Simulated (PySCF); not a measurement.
# C₄H₇F: core binding energies at several levels of theory, part 2 of 3

PySCF 2.14.0. Atoms count from 0.

## 6. Core-electron binding energies: PBE, X2C

What the job is given:

```
{"job": {"kind": "xps", "xc": "PBE"}, "charge": 0, "multiplicity": 1}
C      1.391612    -0.289746    -0.881848
C      0.598809     0.802886    -0.247113
C     -0.542045     0.672862     0.432243
C     -1.334065    -0.542671     0.748011
F     -1.118939     1.778782     0.937520
H      1.489149    -0.130648    -1.968750
H      0.944830    -1.282328    -0.731145
H      2.416724    -0.322225    -0.476696
H      0.979983     1.825465    -0.338410
H     -2.355486    -0.441576     0.347445
H     -1.424864    -0.663036     1.839582
H     -0.880669    -1.449100     0.330473
```

Level: delta-SCF UKS PBE, pcX-2 on the ionised atom, pcseg-1 elsewhere, spin-free X2C.

Log:

```text
ground state, core basis on atom 0 (C), 136 functions
  cycle   1  E = -256.18305701  |g| = 5.76e-01
  cycle   2  E = -256.05014030  |g| = 9.33e-01
  cycle   3  E = -256.24972487  |g| = 2.14e-01
  cycle   4  E = -256.26205448  |g| = 4.93e-02
  cycle   5  E = -256.26252254  |g| = 2.01e-02
  cycle   6  E = -256.26259792  |g| = 5.42e-03
  cycle   7  E = -256.26260335  |g| = 1.26e-03
  cycle   8  E = -256.26260433  |g| = 2.50e-04
  E(ground) = -256.26332619 Eh
hole in C 1s of atom 0
  cycle   1  E = -245.05176586  |g| = 1.52e+00
  cycle   2  E = -244.15059570  |g| = 1.98e+00
  cycle   3  E = -245.49076961  |g| = 4.85e-01
  cycle   4  E = -245.50192800  |g| = 4.53e-01
  cycle   5  E = -245.59858804  |g| = 5.44e-02
  cycle   6  E = -245.59959786  |g| = 2.64e-02
  cycle   7  E = -245.59990524  |g| = 8.48e-03
  cycle   8  E = -245.59993312  |g| = 3.04e-03
  cycle   9  E = -245.59993684  |g| = 3.81e-04
  E(ion) = -245.60067086 Eh   <S^2> = 0.7602   hole on atom = 1.000   binding energy = 290.146 eV
ground state, core basis on atom 1 (C), 136 functions
  cycle   1  E = -256.26517730  |g| = 7.30e-02
  cycle   2  E = -256.26497677  |g| = 3.27e-02
  cycle   3  E = -256.26442816  |g| = 5.66e-02
  cycle   4  E = -256.26522267  |g| = 8.46e-03
  cycle   5  E = -256.26524121  |g| = 7.85e-04
  cycle   6  E = -256.26524168  |g| = 3.29e-04
  E(ground) = -256.26611458 Eh
hole in C 1s of atom 1
  cycle   1  E = -245.06284882  |g| = 1.53e+00
  cycle   2  E = -243.89208570  |g| = 2.17e+00
  cycle   3  E = -245.51433833  |g| = 5.36e-01
  cycle   4  E = -245.55958354  |g| = 4.44e-01
  cycle   5  E = -245.62525938  |g| = 9.91e-02
  cycle   6  E = -245.62864435  |g| = 3.86e-02
  cycle   7  E = -245.62939149  |g| = 8.91e-03
  cycle   8  E = -245.62942829  |g| = 3.72e-03
  cycle   9  E = -245.62943389  |g| = 7.69e-04
  cycle  10  E = -245.62943502  |g| = 2.95e-04
  E(ion) = -245.63021706 Eh   <S^2> = 0.7674   hole on atom = 1.000   binding energy = 289.418 eV
ground state, core basis on atom 2 (C), 136 functions
  cycle   1  E = -256.26883722  |g| = 7.99e-02
  cycle   2  E = -256.26751815  |g| = 8.18e-02
  cycle   3  E = -256.26821171  |g| = 5.90e-02
  cycle   4  E = -256.26905376  |g| = 1.83e-02
  cycle   5  E = -256.26912180  |g| = 1.07e-03
  cycle   6  E = -256.26912231  |g| = 3.23e-04
  E(ground) = -256.26999937 Eh
hole in C 1s of atom 2
  cycle   1  E = -244.99041371  |g| = 1.53e+00
  cycle   2  E = -243.23110261  |g| = 2.49e+00
  cycle   3  E = -245.44411377  |g| = 4.77e-01
  cycle   4  E = -245.48668298  |g| = 3.49e-01
  cycle   5  E = -245.54363589  |g| = 1.43e-01
  cycle   6  E = -245.55213155  |g| = 4.34e-02
  cycle   7  E = -245.55288923  |g| = 5.93e-03
  cycle   8  E = -245.55290290  |g| = 3.97e-03
  cycle   9  E = -245.55291124  |g| = 9.83e-04
  cycle  10  E = -245.55291254  |g| = 5.46e-04
  cycle  11  E = -245.55291306  |g| = 2.51e-04
  E(ion) = -245.55371255 Eh   <S^2> = 0.7738   hole on atom = 1.000   binding energy = 291.605 eV
ground state, core basis on atom 3 (C), 136 functions
  cycle   1  E = -256.26296037  |g| = 7.42e-02
  cycle   2  E = -256.26279272  |g| = 3.61e-02
  cycle   3  E = -256.26270847  |g| = 4.13e-02
  cycle   4  E = -256.26304432  |g| = 8.23e-03
  cycle   5  E = -256.26306072  |g| = 1.80e-03
  cycle   6  E = -256.26306132  |g| = 4.59e-04
  E(ground) = -256.26378989 Eh
hole in C 1s of atom 3
  cycle   1  E = -245.04747653  |g| = 1.52e+00
  cycle   2  E = -244.09010453  |g| = 2.02e+00
  cycle   3  E = -245.47288951  |g| = 5.02e-01
  cycle   4  E = -245.48583307  |g| = 4.55e-01
  cycle   5  E = -245.59102955  |g| = 8.93e-02
  cycle   6  E = -245.59356968  |g| = 4.93e-02
  cycle   7  E = -245.59443322  |g| = 9.30e-03
  cycle   8  E = -245.59447143  |g| = 2.36e-03
  cycle   9  E = -245.59447411  |g| = 4.15e-04
  E(ion) = -245.59516615 Eh   <S^2> = 0.7599   hole on atom = 1.000   binding energy = 290.308 eV
ground state, core basis on atom 4 (F), 136 functions
  cycle   1  E = -256.31396707  |g| = 1.36e-01
  cycle   2  E = -256.31349899  |g| = 6.31e-02
  cycle   3  E = -256.31265173  |g| = 9.39e-02
  cycle   4  E = -256.31407753  |g| = 1.31e-02
  cycle   5  E = -256.31412346  |g| = 2.05e-03
  cycle   6  E = -256.31412423  |g| = 5.62e-04
  cycle   7  E = -256.31412366  |g| = 6.47e-05
  E(ground) = -256.31495527 Eh
hole in F 1s of atom 4
  cycle   1  E = -229.99417074  |g| = 2.62e+00
  cycle   2  E = -229.34008860  |g| = 2.54e+00
  cycle   3  E = -230.52960005  |g| = 8.38e-01
  cycle   4  E = -230.63847439  |g| = 7.05e-01
  cycle   5  E = -230.90169535  |g| = 6.79e-02
  cycle   6  E = -230.90230770  |g| = 5.41e-02
  cycle   7  E = -230.90382374  |g| = 4.95e-03
  cycle   8  E = -230.90383355  |g| = 1.75e-03
  cycle   9  E = -230.90383504  |g| = 4.27e-04
  E(ion) = -230.90470689 Eh   <S^2> = 0.7543   hole on atom = 1.000   binding energy = 691.448 eV
```

Wall time 33 s (1 thread of Arm Neoverse N1, shared host); peak memory 0.57 GiB.

The holes in one table. −ε is the ground-state orbital energy:

| hole | stands for | environment | ΔSCF (eV) | −ε (eV) | ⟨S²⟩ |
| --- | --- | --- | --- | --- | --- |
| C1s on C0 | C0 | allylic methyl carbon | 290.15 | 269.2 | 0.760 |
| C1s on C1 | C1 | alkene CH | 289.42 | 268.9 | 0.767 |
| C1s on C2 | C2 | fully substituted alkene carbon | 291.61 | 271.0 | 0.774 |
| C1s on C3 | C3 | allylic methyl carbon | 290.31 | 269.3 | 0.760 |
| F1s on F4 | F4 | vinylic fluorine | 691.45 | 660.6 | 0.754 |

## 7. X-ray photoelectron lines: HF, X2C

Settings changed since step 6:

```diff
@@ -1,2 +1,2 @@
-{"job": {"kind": "xps", "xc": "PBE"}, "charge": 0, "multiplicity": 1}
+{"job": {"kind": "xps", "xc": "HF"}, "charge": 0, "multiplicity": 1}
 C      1.391612    -0.289746    -0.881848
```

Method: delta-SCF UKS HF, pcX-2 on the ionised atom, pcseg-1 elsewhere, spin-free X2C.

Log:

```text
ground state, core basis on atom 0 (C), 136 functions
  cycle   1  E = -254.97580168  |g| = 5.32e-01
  cycle   2  E = -255.03922819  |g| = 2.75e-01
  cycle   3  E = -255.05368367  |g| = 6.53e-02
  cycle   4  E = -255.05501534  |g| = 1.17e-02
  cycle   5  E = -255.05506530  |g| = 3.55e-03
  cycle   6  E = -255.05507227  |g| = 1.09e-03
  cycle   7  E = -255.05507319  |g| = 4.22e-04
  E(ground) = -255.05507319 Eh
hole in C 1s of atom 0
  cycle   1  E = -243.81605741  |g| = 1.49e+00
  cycle   2  E = -244.18015043  |g| = 7.34e-01
  cycle   3  E = -244.35646218  |g| = 1.04e-01
  cycle   4  E = -244.36106788  |g| = 2.65e-02
  cycle   5  E = -244.36161346  |g| = 1.56e-02
  cycle   6  E = -244.36206977  |g| = 8.36e-03
  cycle   7  E = -244.36225001  |g| = 3.12e-03
  cycle   8  E = -244.36227304  |g| = 1.80e-03
  cycle   9  E = -244.36228390  |g| = 1.47e-03
  cycle  10  E = -244.36229317  |g| = 1.35e-03
  cycle  11  E = -244.36230790  |g| = 1.19e-03
  cycle  12  E = -244.36233900  |g| = 7.07e-04
  cycle  13  E = -244.36235242  |g| = 2.00e-04
  E(ion) = -244.36235242 Eh   <S^2> = 0.7945   hole on atom = 1.000   binding energy = 290.964 eV
ground state, core basis on atom 1 (C), 136 functions
  cycle   1  E = -255.05978630  |g| = 2.87e-02
  cycle   2  E = -255.05989490  |g| = 4.53e-03
  cycle   3  E = -255.05990200  |g| = 2.07e-03
  cycle   4  E = -255.05990314  |g| = 5.13e-04
  cycle   5  E = -255.05990329  |g| = 2.00e-04
  E(ground) = -255.05990329 Eh
hole in C 1s of atom 1
  cycle   1  E = -243.82611014  |g| = 1.50e+00
  cycle   2  E = -244.14215358  |g| = 8.68e-01
  cycle   3  E = -244.38871132  |g| = 1.28e-01
  cycle   4  E = -244.39663996  |g| = 3.80e-02
  cycle   5  E = -244.39779149  |g| = 2.11e-02
  cycle   6  E = -244.39889529  |g| = 1.38e-02
  cycle   7  E = -244.39951237  |g| = 1.02e-02
  cycle   8  E = -244.40002137  |g| = 7.34e-03
  cycle   9  E = -244.40037677  |g| = 3.03e-03
  cycle  10  E = -244.40043767  |g| = 1.14e-03
  cycle  11  E = -244.40044211  |g| = 4.29e-04
  E(ion) = -244.40044211 Eh   <S^2> = 0.8773   hole on atom = 1.000   binding energy = 290.059 eV
ground state, core basis on atom 2 (C), 136 functions
  cycle   1  E = -255.06467160  |g| = 3.58e-02
  cycle   2  E = -255.06485220  |g| = 1.12e-02
  cycle   3  E = -255.06487666  |g| = 4.89e-03
  cycle   4  E = -255.06488248  |g| = 4.99e-04
  E(ground) = -255.06488248 Eh
hole in C 1s of atom 2
  cycle   1  E = -243.74353888  |g| = 1.49e+00
  cycle   2  E = -244.01889157  |g| = 9.50e-01
  cycle   3  E = -244.30389889  |g| = 1.53e-01
  cycle   4  E = -244.31489846  |g| = 4.72e-02
  cycle   5  E = -244.31665411  |g| = 2.62e-02
  cycle   6  E = -244.31824202  |g| = 1.88e-02
  cycle   7  E = -244.31945064  |g| = 1.52e-02
  cycle   8  E = -244.32084363  |g| = 1.20e-02
  cycle   9  E = -244.32200741  |g| = 5.02e-03
  cycle  10  E = -244.32218964  |g| = 1.94e-03
  cycle  11  E = -244.32220035  |g| = 9.09e-04
  cycle  12  E = -244.32220277  |g| = 4.78e-04
  E(ion) = -244.32220277 Eh   <S^2> = 0.9999   hole on atom = 1.000   binding energy = 292.323 eV
ground state, core basis on atom 3 (C), 136 functions
  cycle   1  E = -255.05558416  |g| = 2.67e-02
  cycle   2  E = -255.05567979  |g| = 5.89e-03
  cycle   3  E = -255.05569020  |g| = 2.77e-03
  cycle   4  E = -255.05569230  |g| = 6.51e-04
  cycle   5  E = -255.05569256  |g| = 3.06e-04
  E(ground) = -255.05569256 Eh
hole in C 1s of atom 3
  cycle   1  E = -243.81092539  |g| = 1.49e+00
  cycle   2  E = -244.17851842  |g| = 7.26e-01
  cycle   3  E = -244.34968653  |g| = 1.05e-01
  cycle   4  E = -244.35432119  |g| = 2.98e-02
  cycle   5  E = -244.35489493  |g| = 1.58e-02
  cycle   6  E = -244.35535471  |g| = 8.42e-03
  cycle   7  E = -244.35553240  |g| = 3.45e-03
  cycle   8  E = -244.35556403  |g| = 2.24e-03
  cycle   9  E = -244.35558223  |g| = 2.00e-03
  cycle  10  E = -244.35559662  |g| = 1.96e-03
  cycle  11  E = -244.35561951  |g| = 1.92e-03
  cycle  12  E = -244.35570714  |g| = 1.75e-03
  cycle  13  E = -244.35591151  |g| = 1.86e-03
  cycle  14  E = -244.35590030  |g| = 6.83e-04
  cycle  15  E = -244.35591095  |g| = 7.83e-04
  cycle  16  E = -244.35591621  |g| = 2.70e-04
  E(ion) = -244.35591621 Eh   <S^2> = 0.8368   hole on atom = 1.000   binding energy = 291.156 eV
ground state, core basis on atom 4 (F), 136 functions
  cycle   1  E = -255.11137190  |g| = 4.08e-02
  cycle   2  E = -255.11149868  |g| = 7.19e-03
  cycle   3  E = -255.11150664  |g| = 3.72e-03
  cycle   4  E = -255.11150871  |g| = 4.99e-04
  E(ground) = -255.11150871 Eh
hole in F 1s of atom 4
  cycle   1  E = -228.79363827  |g| = 2.56e+00
  cycle   2  E = -229.45994290  |g| = 1.17e+00
  cycle   3  E = -229.68907096  |g| = 8.93e-02
  cycle   4  E = -229.69159383  |g| = 2.68e-02
  cycle   5  E = -229.69196474  |g| = 1.15e-02
  cycle   6  E = -229.69209671  |g| = 4.38e-03
  cycle   7  E = -229.69211347  |g| = 1.37e-03
  cycle   8  E = -229.69211684  |g| = 8.97e-04
  cycle   9  E = -229.69211969  |g| = 8.02e-04
  cycle  10  E = -229.69212359  |g| = 7.57e-04
  cycle  11  E = -229.69213789  |g| = 5.94e-04
  cycle  12  E = -229.69215541  |g| = 2.69e-04
  E(ion) = -229.69215541 Eh   <S^2> = 0.7665   hole on atom = 1.000   binding energy = 691.696 eV
```

Run time: 31 s. Hardware: 1 thread of Arm Neoverse N1, shared host; peak memory 0.57 GiB.

Binding energies by hole, beside the orbital energy of the ground state; the difference holds orbital relaxation and, for a density functional, its self-interaction error:

| hole | stands for | environment | ΔSCF (eV) | −ε (eV) | ⟨S²⟩ |
| --- | --- | --- | --- | --- | --- |
| C1s on C0 | C0 | allylic methyl carbon | 290.96 | 305.8 | 0.795 |
| C1s on C1 | C1 | alkene CH | 290.06 (doubtful) | 305.7 | 0.877 |
| C1s on C2 | C2 | fully substituted alkene carbon | 292.32 (doubtful) | 308.1 | 1.000 |
| C1s on C3 | C3 | allylic methyl carbon | 291.16 | 306.0 | 0.837 |
| F1s on F4 | F4 | vinylic fluorine | 691.70 | 716.1 | 0.767 |

Doubtful: the ion did not converge, its hole moved, or its ⟨S²⟩ is well above 0.75.

## 8. Core holes by ΔSCF: SCAN, X2C

Settings changed since step 7:

```diff
@@ -1,2 +1,2 @@
-{"job": {"kind": "xps", "xc": "HF"}, "charge": 0, "multiplicity": 1}
+{"job": {"kind": "xps", "basis": "pcX-1"}, "charge": 0, "multiplicity": 1}
 C      1.391612    -0.289746    -0.881848
```

Level: delta-SCF UKS SCAN, pcX-1 on the ionised atom, pcseg-1 elsewhere, spin-free X2C.

Log:

```text
ground state, core basis on atom 0 (C), 115 functions
  cycle   1  E = -256.37982192  |g| = 5.45e-01
  cycle   2  E = -256.31826848  |g| = 7.52e-01
  cycle   3  E = -256.44132900  |g| = 1.44e-01
  cycle   4  E = -256.44666168  |g| = 4.42e-02
  cycle   5  E = -256.44709054  |g| = 1.98e-02
  cycle   6  E = -256.44716692  |g| = 5.29e-03
  cycle   7  E = -256.44717086  |g| = 1.04e-03
  cycle   8  E = -256.44717260  |g| = 4.86e-04
  E(ground) = -256.45111064 Eh
hole in C 1s of atom 0
  cycle   1  E = -245.20167990  |g| = 1.50e+00
  cycle   2  E = -244.64441165  |g| = 1.71e+00
  cycle   3  E = -245.67234078  |g| = 4.26e-01
  cycle   4  E = -245.69893868  |g| = 3.39e-01
  cycle   5  E = -245.75212887  |g| = 4.48e-02
  cycle   6  E = -245.75278101  |g| = 2.16e-02
  cycle   7  E = -245.75298923  |g| = 7.18e-03
  cycle   8  E = -245.75301336  |g| = 3.34e-03
  cycle   9  E = -245.75302265  |g| = 1.11e-03
  cycle  10  E = -245.75302484  |g| = 6.10e-04
  cycle  11  E = -245.75302501  |g| = 3.48e-04
  E(ion) = -245.75658039 Eh   <S^2> = 0.7678   hole on atom = 1.000   binding energy = 291.013 eV
ground state, core basis on atom 1 (C), 115 functions
  cycle   1  E = -256.44741272  |g| = 4.67e-02
  cycle   2  E = -256.44677092  |g| = 6.78e-02
  cycle   3  E = -256.44784216  |g| = 1.61e-02
  cycle   4  E = -256.44790505  |g| = 4.80e-03
  cycle   5  E = -256.44791112  |g| = 5.15e-04
  cycle   6  E = -256.44791225  |g| = 1.92e-04
  E(ground) = -256.45255854 Eh
hole in C 1s of atom 1
  cycle   1  E = -245.21091903  |g| = 1.51e+00
  cycle   2  E = -244.41484857  |g| = 1.90e+00
  cycle   3  E = -245.67401724  |g| = 5.15e-01
  cycle   4  E = -245.74019531  |g| = 3.42e-01
  cycle   5  E = -245.77868433  |g| = 8.43e-02
  cycle   6  E = -245.78108285  |g| = 3.22e-02
  cycle   7  E = -245.78162994  |g| = 7.68e-03
  cycle   8  E = -245.78168378  |g| = 4.60e-03
  cycle   9  E = -245.78171012  |g| = 2.14e-03
  cycle  10  E = -245.78172019  |g| = 8.47e-04
  cycle  11  E = -245.78172108  |g| = 2.56e-04
  E(ion) = -245.78592788 Eh   <S^2> = 0.7869   hole on atom = 1.000   binding energy = 290.254 eV
ground state, core basis on atom 2 (C), 115 functions
  cycle   1  E = -256.44715118  |g| = 4.95e-02
  cycle   2  E = -256.44507551  |g| = 1.00e-01
  cycle   3  E = -256.44766782  |g| = 1.02e-02
  cycle   4  E = -256.44768962  |g| = 5.69e-03
  cycle   5  E = -256.44769334  |g| = 1.36e-03
  cycle   6  E = -256.44769537  |g| = 2.67e-04
  E(ground) = -256.45207408 Eh
hole in C 1s of atom 2
  cycle   1  E = -245.12881841  |g| = 1.51e+00
  cycle   2  E = -243.94471307  |g| = 2.15e+00
  cycle   3  E = -245.59774360  |g| = 4.74e-01
  cycle   4  E = -245.66809565  |g| = 2.40e-01
  cycle   5  E = -245.69355397  |g| = 7.65e-02
  cycle   6  E = -245.69625957  |g| = 3.74e-02
  cycle   7  E = -245.69688400  |g| = 8.45e-03
  cycle   8  E = -245.69696279  |g| = 5.66e-03
  cycle   9  E = -245.69700847  |g| = 3.38e-03
  cycle  10  E = -245.69704167  |g| = 2.09e-03
  cycle  11  E = -245.69705240  |g| = 8.66e-04
  cycle  12  E = -245.69705305  |g| = 4.51e-04
  E(ion) = -245.70164019 Eh   <S^2> = 0.8075   hole on atom = 1.000   binding energy = 292.534 eV
ground state, core basis on atom 3 (C), 115 functions
  cycle   1  E = -256.44669617  |g| = 4.23e-02
  cycle   2  E = -256.44624865  |g| = 5.87e-02
  cycle   3  E = -256.44703909  |g| = 1.25e-02
  cycle   4  E = -256.44707265  |g| = 5.83e-03
  cycle   5  E = -256.44708220  |g| = 1.19e-03
  cycle   6  E = -256.44708175  |g| = 2.06e-04
  E(ground) = -256.45126750 Eh
hole in C 1s of atom 3
  cycle   1  E = -245.19548965  |g| = 1.50e+00
  cycle   2  E = -244.60529457  |g| = 1.74e+00
  cycle   3  E = -245.65532261  |g| = 4.40e-01
  cycle   4  E = -245.68569422  |g| = 3.38e-01
  cycle   5  E = -245.74362671  |g| = 6.33e-02
  cycle   6  E = -245.74492127  |g| = 3.89e-02
  cycle   7  E = -245.74545238  |g| = 7.39e-03
  cycle   8  E = -245.74548196  |g| = 3.64e-03
  cycle   9  E = -245.74549601  |g| = 1.45e-03
  cycle  10  E = -245.74550276  |g| = 1.13e-03
  cycle  11  E = -245.74550824  |g| = 9.06e-04
  cycle  12  E = -245.74551277  |g| = 6.74e-04
  cycle  13  E = -245.74551844  |g| = 2.62e-04
  E(ion) = -245.74936089 Eh   <S^2> = 0.7696   hole on atom = 1.000   binding energy = 291.214 eV
ground state, core basis on atom 4 (F), 115 functions
  cycle   1  E = -256.44357680  |g| = 4.45e-02
  cycle   2  E = -256.44337589  |g| = 4.23e-02
  cycle   3  E = -256.44378556  |g| = 1.51e-02
  cycle   4  E = -256.44382398  |g| = 1.01e-02
  cycle   5  E = -256.44385189  |g| = 7.54e-04
  cycle   6  E = -256.44385120  |g| = 2.87e-04
  E(ground) = -256.45016690 Eh
hole in F 1s of atom 4
  cycle   1  E = -230.10165856  |g| = 2.57e+00
  cycle   2  E = -229.80652394  |g| = 2.21e+00
  cycle   3  E = -230.74485323  |g| = 6.68e-01
  cycle   4  E = -230.82533903  |g| = 5.37e-01
  cycle   5  E = -230.98032396  |g| = 5.14e-02
  cycle   6  E = -230.98117318  |g| = 3.07e-02
  cycle   7  E = -230.98166499  |g| = 5.21e-03
  cycle   8  E = -230.98168034  |g| = 1.82e-03
  cycle   9  E = -230.98168360  |g| = 1.06e-03
  cycle  10  E = -230.98168552  |g| = 7.65e-04
  cycle  11  E = -230.98168918  |g| = 5.99e-04
  cycle  12  E = -230.98169343  |g| = 2.98e-04
  E(ion) = -230.99395913 Eh   <S^2> = 0.7581   hole on atom = 1.000   binding energy = 692.699 eV
```

Run time: 45 s. Hardware: 1 thread of Arm Neoverse N1, shared host; peak memory 0.57 GiB.

The holes in one table. −ε is the ground-state orbital energy:

| hole | stands for | environment | ΔSCF (eV) | −ε (eV) | ⟨S²⟩ |
| --- | --- | --- | --- | --- | --- |
| C1s on C0 | C0 | allylic methyl carbon | 291.01 | 273.6 | 0.768 |
| C1s on C1 | C1 | alkene CH | 290.25 | 273.4 | 0.787 |
| C1s on C2 | C2 | fully substituted alkene carbon | 292.53 | 275.6 | 0.808 |
| C1s on C3 | C3 | allylic methyl carbon | 291.21 | 273.8 | 0.770 |
| F1s on F4 | F4 | vinylic fluorine | 692.70 | 666.3 | 0.758 |

(Part 2 of 3 ends here.)
